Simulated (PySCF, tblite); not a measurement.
Isomers of C3H7S (doublet state). Computed values, GFN2-xTB/tblite, gas phase, harmonic and unscaled. Errors from tens to a few hundred cm⁻¹ against measured bands are possible. Modes of hydrogen on sulfur can be 10 to 20 % off. One conformer each. Open shells enter through the occupations alone, without spin polarisation, and single modes of such species can be off by tens of per cent.

Electronic energies: B3LYP/pcH-1 single points on the GFN2-xTB geometries (PySCF, gas phase).

```json
{"SMILES": "CC[CH]S", "electronic energy, lowest = 0 (kJ/mol)": "13.6"}
{"SMILES": "[CH2]CCS", "electronic energy, lowest = 0 (kJ/mol)": "46.7"}
{"SMILES": "C[C](C)S", "electronic energy, lowest = 0 (kJ/mol)": "0.0"}
{"SMILES": "[CH2][C@@H](C)S", "electronic energy, lowest = 0 (kJ/mol)": "38.4"}
{"SMILES": "[CH2]CSC", "electronic energy, lowest = 0 (kJ/mol)": "46.5"}
```

Question: How do GFN2-xTB zero-point energies change the relative energies?

Answer: 
```csv
SMILES,ZPE (kJ/mol),of it from modes above 1550 cm⁻¹,electronic (kJ/mol),"with ZPE, lowest = 0 (kJ/mol)",lowest mode (cm⁻¹),rings
C[C](C)S,228.7,120.8,0.0,0.0,115,0
CC[CH]S,231.2,122.6,13.6,16.1,78,0
[CH2][C@@H](C)S,225.6,124.5,38.4,35.3,171,0
[CH2]CSC,230.3,128.1,46.5,48.1,68,0
[CH2]CCS,225.9,123.5,46.7,43.9,104,0
```

The zero-point energies span 5.6 kJ/mol, from `[CH2][C@@H](C)S` to `CC[CH]S`. The lowest isomer stays, but the order above it changes.

Question: And how do the electronic energies of GFN2-xTB itself compare?

Answer: `C[C](C)S` 0.0; `CC[CH]S` 11.6; `[CH2][C@@H](C)S` 49.0; `[CH2]CSC` 68.5; `[CH2]CCS` 70.9 kJ/mol, lowest = 0. Against the energies above, taken from the same isomer `C[C](C)S`, the largest difference is 24.2 kJ/mol.

Question: What do entropy and thermal enthalpy add at 298.15 K and 1 bar (rigid rotor, harmonic oscillator, one conformer each)?

Answer: 
```csv
SMILES,point group,symmetry number,S (J/(mol K)),H − H(0) (kJ/mol),ZPE + H − H(0) − TS (kJ/mol)
C[C](C)S,C1,1,330.4,19.28,149.4
CC[CH]S,C1,1,323.9,18.17,152.8
[CH2][C@@H](C)S,C1,1,326.1,19.28,147.7
[CH2]CSC,C1,1,333.7,19.52,150.3
[CH2]CCS,C1,1,329.3,19.19,146.9
```

S holds R ln(2S + 1) for the spin.

Wall times with 11 atoms in the input: PySCF (5 runs), 17 to 54 s each. They ran on one thread of various Arm Neoverse and Intel Xeon processors. Each time covers all that its run computed. The hosts were shared with other jobs.
